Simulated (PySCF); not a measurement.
# singlet SiH2SCl+: levels of theory compared

Wanted: a comparison of 6 runs (B3LYP/STO-3G, r2SCAN/STO-3G, MP2/STO-3G, QCISD(T)/STO-3G, CISD/STO-3G, FCI/STO-3G) of singlet SiH2SCl+. Input form: a Python script.

Program for the calculation: PySCF 2.14.0.

3 further runs of the same task are left out: 3 set aside as unsound or not needed.

## 1. Starting point

SiH2SCl+ has 5 atoms, charge +1, and is taken as a singlet. SMILES of the parent species: `S[SiH]Cl`. Geometry: relaxed at PBE0-D4/def2-TZVP. This is one conformer, not always the lowest. That shape belongs to the parent species and isn't relaxed for this state.

Bond lengths: S1–Si2 2.132 Å, Si2–Cl3 2.053 Å, S1–H4 1.346 Å, Si2–H5 1.494 Å. Angles: S1–Si2–Cl3 106.0°, S1–Si2–H5 111.3°, Cl3–Si2–H5 107.7°, Si2–S1–H4 92.6°.

## 2. A single-point energy at B3LYP/STO-3G (run 1)

Contents of calc.py:

```python
from pyscf import gto, dft

system = gto.M(
    atom=[
    ('S', (-1.489500, 0.144700, -0.110400)),
    ('Si', (0.633500, 0.085900, -0.296400)),
    ('Cl', (1.324100, 1.826800, 0.545500)),
    ('H', (-1.633000, -1.077000, -0.655900)),
    ('H', (1.214800, -1.053900, 0.475800)),
],
    max_memory=1860,
    charge=1,
    spin=0,
    basis='sto-3g',
    verbose=3,
)

calc0 = dft.RKS(system, xc='b3lyp')
calc0.conv_tol = 1e-10
calc0.grids.level = 5
calc0.kernel()
if not calc0.converged:
    calc0 = calc0.newton().run(calc0.mo_coeff, calc0.mo_occ)

energy = calc0.e_tot
print('E = %.10f Eh' % energy)
```

The run is started by

```console
$ OMP_NUM_THREADS=1 python calc.py
```

Log:

```text
converged SCF energy = -1136.0872424244
E = -1136.0872424244 Eh
```

Wall time 4.2 s (1 thread of Intel Xeon Platinum 8488C (Sapphire Rapids), shared host); peak memory 0.24 GiB.

## 3. A single-point energy at r2SCAN/STO-3G (run 2)

Contents of calc.py:

```python
from pyscf import gto, dft

mol = gto.M(
    atom='''
S     -2.814747     0.273443    -0.208626
Si     1.197141     0.162327    -0.560115
Cl     2.502186     3.452152     1.030846
H     -3.085923    -2.035235    -1.239471
H      2.295639    -1.991582     0.899132
''',
    verbose=4,
    unit='bohr',
    charge=1,
    max_memory=1860,
    basis='sto-3g',
)

ks = dft.RKS(mol, xc='r2scan')
ks.conv_tol = 1e-10
ks.grids.level = 5
ks.kernel()
if not ks.converged:
    ks = ks.newton().run(ks.mo_coeff, ks.mo_occ)

e_tot = ks.e_tot
print('Final energy', e_tot)
```

The run is started by

```console
$ OMP_NUM_THREADS=1 python calc.py
```

Log:

```text
PySCF version 2.14.0

[... 78 lines left out ...]
converged SCF energy = -1136.05297580143
Final energy -1136.0529758014338
```

It took 6 s on 1 thread of Intel Xeon Platinum 8488C (Sapphire Rapids), shared host; peak memory 0.24 GiB.

Runs 3 to 5 aren't shown in full; the table further down has their settings and results.

## 4. The energy at FCI/STO-3G (run 6)

Contents of job.py:

```python
from pyscf import gto, scf, mcscf
from pyscf import fci

mol = gto.M(
    atom='''
S       -1.489500       0.144700      -0.110400
Si       0.633500       0.085900      -0.296400
Cl       1.324100       1.826800       0.545500
H       -1.633000      -1.077000      -0.655900
H        1.214800      -1.053900       0.475800
''',
    max_memory=1860,
    verbose=3,
    basis='sto-3g',
    charge=1,
)

mf = scf.RHF(mol)
mf.conv_tol = 1e-10
mf.kernel()
if not mf.converged:
    mf = mf.newton().run(mf.mo_coeff, mf.mo_occ)

cas = mcscf.CASCI(mf, mf.mo_coeff.shape[-1] - 15, (mol.nelec[0] - 15, mol.nelec[1] - 15))  # full CI above the frozen core
cas.fcisolver = fci.direct_spin0.FCI(mol)  # even spin states alone
cas.kernel()
print('<S^2> = %.4f' % cas.fcisolver.spin_square(cas.ci, cas.ncas, cas.nelecas)[0])
e_final = cas.e_tot
print('E(%s) = %.9f' % ('FCI', e_final))
```

The run is started by

```console
$ OMP_NUM_THREADS=1 python job.py
```

Log:

```text
converged SCF energy = -1134.31936083221
CASCI E = -1134.44396266769  E(CI) = -56.7632052903255  S^2 = 0.0000000
<S^2> = 0.0000
E(FCI) = -1134.443962668
```

Run time: 50 s. Hardware: 1 thread of Intel Xeon Platinum 8488C (Sapphire Rapids), shared host; peak memory 0.99 GiB.

## 5. Overview of the runs

| run | level | integration grid | frozen core orbitals | energy (Eh) | HOMO energy (eV) | LUMO energy (eV) | HOMO–LUMO gap (eV) | wall time |
| --- | --- | --- | --- | --- | --- | --- | --- | --- |
| 1 | B3LYP/STO-3G | 5 | – | -1136.087242 | -12.17 | -8.93 | 3.24 | 4.2 s |
| 2 | r2SCAN/STO-3G | 5 | – | -1136.052976 | -11.48 | -9.45 | 2.04 | 6 s |
| 3 | MP2/STO-3G | – | 15 | -1134.406367 | -15.12 | -5.41 | 9.71 | 0.69 s |
| 4 | QCISD(T)/STO-3G | – | 15 | -1134.443859 | -15.12 | -5.41 | 9.71 | 0.79 s |
| 5 | CISD/STO-3G | – | 15 | -1134.429031 | -15.12 | -5.41 | 9.71 | 0.75 s |
| 6 | FCI/STO-3G | – | 15 | -1134.443963 | -15.12 | -5.41 | 9.71 | 50 s |

## 6. Outcome

| quantity | value |
| --- | --- |
| run 6: total energy | -1134.44396 Eh |
| run 6: HOMO energy (Hartree–Fock orbitals) | -15.12 eV |
| run 6: LUMO energy (Hartree–Fock orbitals) | -5.41 eV |
| run 6: HOMO–LUMO gap (Hartree–Fock orbitals) | 9.71 eV |
| run 6: correlation energy (15 core orbitals frozen) | -124.6 mEh |

Against full CI in this basis: MP2 +37.6 mEh; QCISD(T) +0.1 mEh; CISD +14.9 mEh. Totals of different functionals can't be ranked against each other. In run 4 the T1 diagnostic is large, so a single reference may not serve. In runs 1, 2, 3, 4, 5, 6 the basis is minimal, so the values are rough. All runs together took 62 s, the longest 50 s.
